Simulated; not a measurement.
Rock-salt TiN was calculated with PBE (PAW).

The input as run:

Input:
```yaml
crystal:
  lattice:
    - [0.0, 2.1175, 2.1175]
    - [2.1175, 0.0, 2.1175]
    - [2.1175, 2.1175, 0.0]
  atoms:
    - { symbol: Ti, position: [0.0, 0.0, 0.0] }
    - { symbol: N, position: [0.5, 0.5, 0.5] }
basis:
  ecutwfc: 520
  ecutrho_ratio: 4
  xc_grid: 2
kpoints:
  mp_grid: { grid: [22, 22, 22] }
hamiltonian:
  xc: pbe
  dispersion: none
  pseudopotentials: { kind: paw }
scf:
  occupations: { method: fermi_dirac, width: 0.05 }
  convergence: { dr2_threshold: 0.0000000002 }
output:
  forces: true
  stress: true
  eigenvalues: true
```

Task: How many irreducible k-points, plane waves at Γ does the program set up, and what pressure does the run end with?

Result: 328 irreducible k-points, 531 plane waves at Γ; P = 2.39 GPa, so the cell is compressed and would expand at this level.

Excerpt of the program's output:

```
Crystal: 2 atoms, lattice volume = 18.989 Å³
Basis set: ecut = 520 eV, 531 PW (Γ), exchange–correlation on 48×48×48 points (8 copies of the dense FFT grid, shifted against one another)
Bands: 13, of which v1, the nominal top of the filled ones, is band 9 counted from 1 (8 counted from 0)
Symmetry: 48 space group operations
Space group: Fm-3m (ITA 225), of the structure as read, at distance tolerance 2.7e-5 Å
k-points: 328 of 10648
Functional: x = pbe(κ = 0.804, μ = 0.2195149727645171), c = pbe(β = 0.06672455060314922)
SCF iter   1: F=—  HF=-2887.116019 eV  |F-HF|=—  |Δ(HF+E_count)|=         —  Δρ=1.67e-3  dr2=2.37e-4
SCF iter   2: F=—  HF=-2887.115917 eV  |F-HF|=—  |Δ(HF+E_count)|=   1.02e-4  Δρ=1.03e-3  dr2=1.28e-4
  ...
SCF iter   6: F=—  HF=-2887.115959 eV  |F-HF|=—  |Δ(HF+E_count)|=   3.57e-9  Δρ=1.23e-6  dr2=2.14e-10
SCF iter   7: F=-2887.115959 eV  HF=-2887.115959 eV  |F-HF|=9.09e-13  |Δ(HF+E_count)|=  3.14e-11  Δρ=1.49e-7  dr2=2.62e-12
SCF 1 converged in 7 iterations: F = -2887.115959 eV  dr2 = 2.62e-12
SCF converged after 7 iterations
Free energy (F): -2887.115959 eV
Internal energy: -2887.108693 eV  (E = F + TS)
E sigma→0 (E₀):  -2887.112326 eV
Fermi energy:    17.222883 eV
--- Forces (eV/Å), atoms counted from 1 ---
  atom   1  Ti    -0.00000000     0.00000000    -0.00000000
  atom   2  N      0.00000000    -0.00000000    -0.00000000
--- Stress (GPa, compression-positive) ---
        2.386548       0.000000       0.000000
        0.000000       2.386548      -0.000000
        0.000000       0.000000       2.386548
  P = ⅓ Tr σ = 2.3865 GPa (23.865 kbar)
```

Note: cell and atoms aren't relaxed at this level (pressure 2.4 GPa).
